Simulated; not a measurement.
Born–Oppenheimer molecular dynamics of H2OSi (4 atoms, charge 0, multiplicity 1). It goes on from the last frame of an earlier run, with new velocities.

These are results of an electronic-structure code, UKS PBE0-D4/def2-SVP, not measurements.

* ensemble: NVT, Langevin thermostat
* time step: 2.5 fs
* steps asked: 120
* set temperature: 1000 K
* friction: 0.005 /fs
* seed: 633898

Frames 12.5 fs apart, positions in Å.

Velocities at 50.0 fs (Å/ps):

```
O -7.16 -6.27 6.49
Si 1.47 -4.90 -5.15
H -3.74 -15.73 2.10
H 65.71 11.76 8.96
```

```xyz
4
Properties=species:S:1:pos:R:3 time_fs=50.0 energy_less_start_eV=3.903 T=846
O -0.369 -0.701 0.309
Si 0.456 0.550 -0.064
H 0.550 -2.247 1.368
H -0.510 1.784 0.003
4
Properties=species:S:1:pos:R:3 time_fs=62.5 energy_less_start_eV=3.917 T=957
O -0.434 -0.723 0.363
Si 0.436 0.467 -0.095
H 0.533 -2.588 1.464
H 0.210 2.076 0.058
4
Properties=species:S:1:pos:R:3 time_fs=75.0 energy_less_start_eV=3.815 T=1250
O -0.511 -0.720 0.428
Si 0.440 0.358 -0.165
H 0.472 -3.187 1.595
H 0.607 1.773 0.320
4
Properties=species:S:1:pos:R:3 time_fs=87.5 energy_less_start_eV=3.894 T=1054
O -0.549 -0.652 0.488
Si 0.471 0.249 -0.262
H 0.409 -3.846 1.725
H 0.687 1.394 0.640
4
Properties=species:S:1:pos:R:3 time_fs=100.0 energy_less_start_eV=3.993 T=948
O -0.591 -0.599 0.544
Si 0.499 0.139 -0.335
H 0.513 -4.496 1.771
H 0.917 1.274 0.749
4
Properties=species:S:1:pos:R:3 time_fs=112.5 energy_less_start_eV=3.874 T=1255
O -0.597 -0.557 0.554
Si 0.513 0.016 -0.328
H 0.759 -5.269 1.839
H 1.581 1.146 0.256
4
Properties=species:S:1:pos:R:3 time_fs=125.0 energy_less_start_eV=4.075 T=1311
O -0.631 -0.442 0.589
Si 0.566 -0.082 -0.346
H 1.186 -5.987 1.916
H 1.784 0.648 -0.260
4
Properties=species:S:1:pos:R:3 time_fs=137.5 energy_less_start_eV=3.796 T=1737
O -0.587 -0.264 0.607
Si 0.572 -0.209 -0.396
H 1.682 -6.695 2.088
H 1.995 0.288 0.009
4
Properties=species:S:1:pos:R:3 time_fs=150.0 energy_less_start_eV=4.019 T=1234
O -0.559 -0.079 0.620
Si 0.562 -0.338 -0.440
H 2.142 -7.274 2.291
H 1.994 -0.238 0.485
4
Properties=species:S:1:pos:R:3 time_fs=162.5 energy_less_start_eV=3.840 T=1469
O -0.490 0.134 0.610
Si 0.540 -0.428 -0.440
H 2.509 -7.767 2.397
H 1.835 -0.985 0.260
4
Properties=species:S:1:pos:R:3 time_fs=175.0 energy_less_start_eV=3.976 T=1511
O -0.376 0.351 0.558
Si 0.493 -0.480 -0.397
H 2.744 -8.264 2.362
H 1.612 -1.381 -0.242
4
Properties=species:S:1:pos:R:3 time_fs=187.5 energy_less_start_eV=4.207 T=1370
O -0.225 0.571 0.527
Si 0.424 -0.503 -0.387
H 2.893 -8.823 2.259
H 1.475 -1.865 -0.382
```

Of the whole run (300 fs, mean temperature of the second half 1324 K): The mean temperature of the second half is 32 % above the set value. A step of 2.5 fs is long for free X–H stretches (periods near 10 fs) and can bias their spread and the temperature. A run of 0.3 ps of so small a system gives no equilibrium averages.

Run time: 76 s on 1 CPU thread of a shared host.
